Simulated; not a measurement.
Start from `C=C(F)Cl` and change one atom or group to get `C=C(Cl)OC`.

PBE0-D4/def2-TZVP geometries, multiplicity 1. Each molecule was computed in one conformer, which needn't be the lowest.

| property | `C=C(F)Cl` |
| --- | --- |
| HOMO energy (B3LYP/def2-TZVPP) / eV | -7.43 |
| LUMO energy (ωB97M-V/def2-TZVPP) / eV | 2.09 |
| LUMO energy (PBE0/def2-TZVPP) / eV | -0.10 |
| LUMO energy (PBE/def2-TZVPP) / eV | -1.10 |
| HOMO–LUMO gap (B3LYP/def2-TZVPP) / eV | 7.07 |
| HOMO–LUMO gap (PBE/def2-TZVPP) / eV | 5.32 |

(1) What does the change do to each property? (An estimate is asked.)

## Answers

(1) The calculation gave: 
```csv
property,`C=C(Cl)OC`,shift
HOMO energy (B3LYP/def2-TZVPP) / eV,-6.83,0.60
LUMO energy (ωB97M-V/def2-TZVPP) / eV,2.28,0.19
LUMO energy (PBE0/def2-TZVPP) / eV,0.16,0.26
LUMO energy (PBE/def2-TZVPP) / eV,-0.84,0.26
HOMO–LUMO gap (B3LYP/def2-TZVPP) / eV,6.75,-0.32
HOMO–LUMO gap (PBE/def2-TZVPP) / eV,5.02,-0.30
```

With PBE0 the HOMO rises by 0.60 eV and the LUMO rises by 0.26 eV, so the gap narrows by about 0.34 eV. PBE moves the HOMO by 0.56 eV and ωB97M-V by 0.60 eV.

B3LYP here is the variant with VWN-RPA as its local correlation; programs differ in this.

Positive LUMOs are unbound, so they and the gaps depend on the basis.

Wall times of runs on species here (6 to 10 atoms): PBE0-D4/def2-TZVPP single point (2 runs), 2.1 to 3.2 s each on 2 to 4 threads; B97M-V/def2-TZVPP single point, 7 s on 2 threads; PBE0-D4/def2-TZVP relaxation (2 runs), 24 to 26 s each on 2 to 4 threads; PBE0-D4/def2-TZVP vibrational analysis, 73 s on 2 threads. The processor was Arm Neoverse V2 (where recorded). Some hosts were shared, and the program was a development build.
